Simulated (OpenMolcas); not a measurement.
# C4H6 (SMILES C=C=CC): a chain of runs

Aim: a series of 9 runs (UHF/ANO-R1, CASSCF(6,6)/ANO-R1, DMRG(6,6)/ANO-R1) of C4H6. The setting varied is the bond dimension. 

The results are computed with OpenMolcas 26.06.

### 1 The molecule

The species is C4H6 (10 atoms), meant as a singlet with charge 0. SMILES: `C=C=CC`. The shape is that of a GFN2-xTB optimisation.

Bond lengths: C1–C2 1.295 Å, C2–C3 1.297 Å, C3–C4 1.500 Å, C1–H5 1.079 Å, C1–H6 1.079 Å, C3–H7 1.084 Å, C4–H8 1.090 Å, C4–H9 1.087 Å, C4–H10 1.090 Å. Some angles: C1–C2–C3 179.6°, C2–C3–C4 124.6°, C2–C1–H5 121.8°, C2–C1–H6 121.9°, C2–C3–H7 119.6°, C4–C3–H7 115.8°, C3–C4–H8 110.0°, C3–C4–H9 110.8°, C3–C4–H10 110.0°, H5–C1–H6 116.3°.

### 2 A single-point energy at UHF/ANO-R1 (sfX2C, RICD fitting, scramble 0.25) (run 1)

Contents of step1.input:

```
>>> EXPORT MOLCAS_PRINT=2
&GATEWAY
Coord
10
bohr
C     -1.93768737     3.08775580    -1.51474777
C     -0.40209592     1.24117212    -1.04934602
C      1.12402800    -0.61771368    -0.58199785
C      0.96827677    -2.29577158     1.69642604
H     -3.64947689     2.81682576    -2.58881141
H     -1.56928527     4.98400148    -0.86239541
H      2.63928599    -1.03509748    -1.89486618
H      0.71586605    -4.25498293     1.11376678
H     -0.60378639    -1.74930058     2.90048394
H      2.71491283    -2.17687001     2.78148788
Basis=ANO-R1
Group=NoSym
RICD
&SEWARD
&SCF
UHF
Scramble=0.25
PrOrbitals=0
```

Started as:

```console
$ export MOLCAS_MEM=1860
$ pymolcas step1.input > step1.log
```

The program printed:

```text
--- Start Module: gateway ---
[...]
--- Stop Module: gateway /rc=_RC_ALL_IS_WELL_ ---
--- Start Module: seward ---
[...]
      Basis functions           86
--- Stop Module: seward /rc=_RC_ALL_IS_WELL_ ---
[...]
--- Start Module: scf ---
[...]
       Convergence after  25 Iterations
[...]
::    Total SCF energy                               -155.0051223239
[...]
      Total spin, S                                     0.0000000000
[...]
      Total electronic charge=   30.000000
      Total            charge=   -0.000000
[...]
      Dipole Moment (debye):
      Origin of the operator (angstrom)=   -0.0266    0.1523   -0.1560
                   X=  1.7305E-01               Y= -3.1837E-01               Z=  1.7852E-01           Total=  4.0395E-01
      Quadrupole Moment (debye*angstrom):
[...]
--- Stop Module: scf /rc=_RC_ALL_IS_WELL_ ---
[...]
```

It took 7.8 s on 1 thread of Arm Neoverse V1, shared host; peak memory 0.08 GiB.

### 3 A single-point energy at CASSCF(6,6)/ANO-R1 (sfX2C, RICD fitting) (run 2)

Contents of step2.inp:

```
* C4H6 CASSCF
&GATEWAY
Coord
10
bohr
C     -1.93768737     3.08775580    -1.51474777
C     -0.40209592     1.24117212    -1.04934602
C      1.12402800    -0.61771368    -0.58199785
C      0.96827677    -2.29577158     1.69642604
H     -3.64947689     2.81682576    -2.58881141
H     -1.56928527     4.98400148    -0.86239541
H      2.63928599    -1.03509748    -1.89486618
H      0.71586605    -4.25498293     1.11376678
H     -0.60378639    -1.74930058     2.90048394
H      2.71491283    -2.17687001     2.78148788
Basis = ANO-R1
Group = NoSym
RICD
&SEWARD
&RASSCF
FileOrb = $CurrDir/step1.UnaOrb
Spin = 1
Nactel = 6 0 0
Inactive = 12
Ras2 = 6
OrbListing = Nothing
OrbAppear = Compact
```

Started as:

```console
$ export MOLCAS_MEM=1860
$ pymolcas step2.inp > step2.log
```

The program printed:

```text
--- Start Module: gateway ---
[...]
--- Stop Module: gateway /rc=_RC_ALL_IS_WELL_ ---
--- Start Module: seward ---
[...]
      Basis functions           86
--- Stop Module: seward /rc=_RC_ALL_IS_WELL_ ---
[...]
--- Start Module: rasscf ---
[...]
      Number of active orbitals                  6
[...]
      Spin quantum number                      0.0
[...]
      Active orbitals                            6
[...]
      Number of CSFs                           175
[...]
      Number of root(s) required                 1
[...]
      Convergence after 14 iterations
[...]
      printout of CI-coefficients larger than  0.05 for root  1
      energy=    -155.083984
      conf/sym  111111     Coeff  Weight
             1  222000  -0.96179 0.92504
            11  220200   0.15714 0.02469
            26  u2du0d   0.08021 0.00643
            31  202020   0.18234 0.03325
            46  022002   0.05181 0.00268
      Natural orbitals and occupation numbers for root  1
      sym 1:   1.982688   1.927539   1.936387   0.063290   0.072920   0.017176
      ************************************************************************************************************************
      *                                                    Final results                                                     *
[...]
::    RASSCF root number  1 Total energy:   -155.08398411
[...]
      Total electronic charge=   30.000000
      Total            charge=   -0.000000
[...]
      Dipole Moment (debye):
      Origin of the operator (angstrom)=   -0.0266    0.1523   -0.1560
                   X=  1.1712E-01               Y= -2.2125E-01               Z=  1.2626E-01           Total=  2.8037E-01
      Quadrupole Moment (debye*angstrom):
[...]
--- Stop Module: rasscf /rc=_RC_ALL_IS_WELL_ ---
[...]
```

Wall time 6.6 s (1 thread of Arm Neoverse V1, shared host); peak memory 0.083 GiB.

### 4 The energy at DMRG(6,6)/ANO-R1 (sfX2C, RICD fitting, bond dimension 2) (run 3)

Contents of step3.input:

```
* C4H6 DMRG-SCF
&gateway
coord
10
bohr
C     -1.93768737     3.08775580    -1.51474777
C     -0.40209592     1.24117212    -1.04934602
C      1.12402800    -0.61771368    -0.58199785
C      0.96827677    -2.29577158     1.69642604
H     -3.64947689     2.81682576    -2.58881141
H     -1.56928527     4.98400148    -0.86239541
H      2.63928599    -1.03509748    -1.89486618
H      0.71586605    -4.25498293     1.11376678
H     -0.60378639    -1.74930058     2.90048394
H      2.71491283    -2.17687001     2.78148788
basis
ANO-R1
group
NoSym
ricd
&seward
&rasscf
fileorb
$CurrDir/step2.RasOrb
spin
1
nactel
6 0 0
inactive
12
ras2
6
orblisting
Nothing
orbappear
Compact
dmrg
rginput
nsweeps = 6
max_bond_dimension = 2
EndRG
```

Started as:

```console
$ export MOLCAS_MEM=1860
$ pymolcas step3.input > step3.log
```

The program printed:

```text
--- Start Module: gateway ---
[...]
--- Stop Module: gateway /rc=_RC_ALL_IS_WELL_ ---
--- Start Module: seward ---
[...]
      Basis functions           86
--- Stop Module: seward /rc=_RC_ALL_IS_WELL_ ---
[...]
--- Start Module: rasscf ---
[...]
      Number of active orbitals                  6
[...]
      Spin quantum number                      0.0
[...]
      Active orbitals                            6
[...]
      Jacobi-Davidson threshold                   0.100E-10
[...]
      Number of root(s) required                 1
[...]
      Convergence after 23 iterations
[...]
      Natural orbitals and occupation numbers for root  1
      sym 1:   1.998373   1.937339   1.936360   0.061736   0.063508   0.002685
      ************************************************************************************************************************
      *                                                    Final results                                                     *
[...]
::    RASSCF root number  1 Total energy:   -155.05752266
[...]
      Total electronic charge=   30.000000
      Total            charge=    0.000000
[...]
      Dipole Moment (debye):
      Origin of the operator (angstrom)=   -0.0266    0.1523   -0.1560
                   X=  1.0990E-01               Y= -2.2162E-01               Z=  1.3399E-01           Total=  2.8134E-01
      Quadrupole Moment (debye*angstrom):
[...]
--- Stop Module: rasscf /rc=_RC_ALL_IS_WELL_ ---
[...]
```

It took 17 s on 1 thread of Arm Neoverse V1, shared host; peak memory 0.083 GiB.

Runs 4 to 8 aren't shown in full; the table further down has their settings and results.

### 5 The energy at DMRG(6,6)/ANO-R1 (sfX2C, RICD fitting, bond dimension 128) (run 9)

Contents of step9.input:

```
&GATEWAY
COORD
10
bohr
C     -1.93768737     3.08775580    -1.51474777
C     -0.40209592     1.24117212    -1.04934602
C      1.12402800    -0.61771368    -0.58199785
C      0.96827677    -2.29577158     1.69642604
H     -3.64947689     2.81682576    -2.58881141
H     -1.56928527     4.98400148    -0.86239541
H      2.63928599    -1.03509748    -1.89486618
H      0.71586605    -4.25498293     1.11376678
H     -0.60378639    -1.74930058     2.90048394
H      2.71491283    -2.17687001     2.78148788
BASIS=ANO-R1
GROUP=NoSym
RICD
&SEWARD
&RASSCF
FILEORB=$CurrDir/step2.RasOrb
SPIN=1
NACTEL=6 0 0
INACTIVE=12
RAS2=6
ORBLISTING=Nothing
ORBAPPEAR=Compact
DMRG
RGINPUT
nsweeps = 6
max_bond_dimension = 128
EndRG
```

Started as:

```console
$ export MOLCAS_MEM=1860
$ pymolcas step9.input > step9.log
```

The program printed:

```text
--- Start Module: gateway ---
[...]
--- Stop Module: gateway /rc=_RC_ALL_IS_WELL_ ---
--- Start Module: seward ---
[...]
      Basis functions           86
--- Stop Module: seward /rc=_RC_ALL_IS_WELL_ ---
[...]
--- Start Module: rasscf ---
[...]
      Number of active orbitals                  6
[...]
      Spin quantum number                      0.0
[...]
      Active orbitals                            6
[...]
      Jacobi-Davidson threshold                   0.100E-10
[...]
      Number of root(s) required                 1
[...]
      Convergence after  4 iterations
[...]
      Natural orbitals and occupation numbers for root  1
      sym 1:   1.982688   1.927539   1.936386   0.063291   0.072920   0.017176
      ************************************************************************************************************************
      *                                                    Final results                                                     *
[...]
::    RASSCF root number  1 Total energy:   -155.08398411
[...]
      Total electronic charge=   30.000000
      Total            charge=   -0.000000
[...]
      Dipole Moment (debye):
      Origin of the operator (angstrom)=   -0.0266    0.1523   -0.1560
                   X=  1.1712E-01               Y= -2.2125E-01               Z=  1.2626E-01           Total=  2.8038E-01
      Quadrupole Moment (debye*angstrom):
[...]
--- Stop Module: rasscf /rc=_RC_ALL_IS_WELL_ ---
[...]
```

Wall time 8.1 s (1 thread of Arm Neoverse V1, shared host); peak memory 0.083 GiB.

### 6 The series

| run | level | bond dimension | scramble | energy (Eh) | dipole moment (D) of the reference | wall time |
| --- | --- | --- | --- | --- | --- | --- |
| 1 | UHF/ANO-R1 (sfX2C, RICD fitting, scramble 0.25) | – | 0.25 | -155.005122 | 0.40 | 7.8 s |
| 2 | CASSCF(6,6)/ANO-R1 (sfX2C, RICD fitting) | – | – | -155.083984 | 0.28 | 6.6 s |
| 3 | DMRG(6,6)/ANO-R1 (sfX2C, RICD fitting, bond dimension 2) | 2 | – | -155.057523 | 0.28 | 17 s |
| 4 | DMRG(6,6)/ANO-R1 (sfX2C, RICD fitting, bond dimension 4) | 4 | – | -155.072784 | 0.27 | 11 s |
| 5 | DMRG(6,6)/ANO-R1 (sfX2C, RICD fitting, bond dimension 8) | 8 | – | -155.081805 | 0.28 | 9.6 s |
| 6 | DMRG(6,6)/ANO-R1 (sfX2C, RICD fitting, bond dimension 16) | 16 | – | -155.083941 | 0.28 | 9.9 s |
| 7 | DMRG(6,6)/ANO-R1 (sfX2C, RICD fitting, bond dimension 32) | 32 | – | -155.083984 | 0.28 | 8.7 s |
| 8 | DMRG(6,6)/ANO-R1 (sfX2C, RICD fitting, bond dimension 64) | 64 | – | -155.083984 | 0.28 | 8.1 s |
| 9 | DMRG(6,6)/ANO-R1 (sfX2C, RICD fitting, bond dimension 128) | 128 | – | -155.083984 | 0.28 | 8.1 s |

Convergence of the total energy of singlet C4H6 with the bond dimension, against the last point:

| bond dimension | from the last (mEh) | wall time |
| --- | --- | --- |
| 2 | +26.461 | 17 s |
| 4 | +11.200 | 11 s |
| 8 | +2.180 | 9.6 s |
| 16 | +0.043 | 9.9 s |
| 32 | +0.000 | 8.7 s |
| 64 | +0.000 | 8.1 s |
| 128 | +0.000 | 8.1 s |

Convergence of the dipole moment (CASSCF density) of singlet C4H6 with the bond dimension, against the last point:

| bond dimension | from the last (D) | wall time |
| --- | --- | --- |
| 2 | +0.0010 | 17 s |
| 4 | -0.0095 | 11 s |
| 8 | +0.0015 | 9.6 s |
| 16 | -0.0003 | 9.9 s |
| 32 | +0.0001 | 8.7 s |
| 64 | +0.0000 | 8.1 s |
| 128 | +0.0000 | 8.1 s |

### 7 What came out

```
                                               quantity          value
                  run 9, DMRG(6,6)/ANO-R1: total energy  -155.08398 Eh
run 9, DMRG(6,6)/ANO-R1: dipole moment (CASSCF density)         0.28 D
```

For the total energy of singlet C4H6 to stay within 10 mEh of the last point, 8 is the first point of the series from which all later ones do (9.6 s against 8.1 s). For the total energy of singlet C4H6 to stay within 2 mEh of the last point, 16 is the first point of the series from which all later ones do (9.9 s against 8.1 s). For the dipole moment (CASSCF density) of singlet C4H6 to stay within 0.005 D of the last point, 8 is the first point of the series from which all later ones do (9.6 s against 8.1 s). Below the UHF energy at the same shape and in the same basis (ANO-R1): CASSCF(6,6) -78.9 mEh; DMRG(6,6) -78.9 mEh. Active-space methods hold only the correlation inside their space unless a perturbation or CI step follows. All runs together took 87 s, the longest 17 s.
